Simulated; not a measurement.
## Which isomer of CH7NSi+ gives these data?

These gas-phase data were calculated for one isomer of CH7NSi+ at PBE0-D3(BJ)/def2-SVP (harmonic, unscaled wavenumbers; equilibrium rotational constants with average atomic masses):

* rotational constants: 16.14, 6.062, 4.945 GHz
* all wavenumbers above 1500 cm⁻¹: 3539, 3534, 3432, 3274, 3160, 2329, 2305, 1614, 1612

Candidates:

(1) the doublet with the links of `C[NH2+][SiH2]`
(2) the doublet with the links of `[CH2][SiH2][NH3+]`
(3) the doublet with the links of `C[SiH][NH3+]`

Problem. Which candidate do the data belong to?

Solution. Candidate (2). 2 modes lie between 2000 and 2380 cm⁻¹, one for each Si–H bond, while (3) has 1. 2 modes lie between 2750 and 3290 cm⁻¹, one for each C–H bond, while (1) has 3.

The same quantities for all candidates:

```tsv
	rotational constants (GHz)	wavenumbers above 1500 cm⁻¹	E above the lowest, PBE0-D3(BJ)/def2-SVP (kcal/mol)
(1)	24.7, 5.025, 4.65	3504, 3450, 3218, 3211, 3092, 2300, 2249, 1608	17.2
(2)	16.14, 6.062, 4.945	3539, 3534, 3432, 3274, 3160, 2329, 2305, 1614, 1612	11.8
(3)	16.94, 5.955, 4.771	3537, 3523, 3426, 3176, 3156, 3050, 2258, 1613, 1610	0.0
```

Harmonic stretches to hydrogen usually lie a few per cent above observed fundamentals. Each candidate is one conformer. Open shells are spin-unrestricted. Programs: an electronic-structure code.

Time and hardware: 6 timed runs behind this (inputs of 10 atoms) took 11 to 66 s of wall time each (median 39 s), on 2 threads of Intel Xeon Platinum 8375C (Ice Lake). Launch command: `dft run input.yaml --threads 2 --pin off --max-ram 4350MiB --events-out events.jsonl --progress --plain --runs-dir runs`. The hosts were shared with other jobs. The program was a development build.
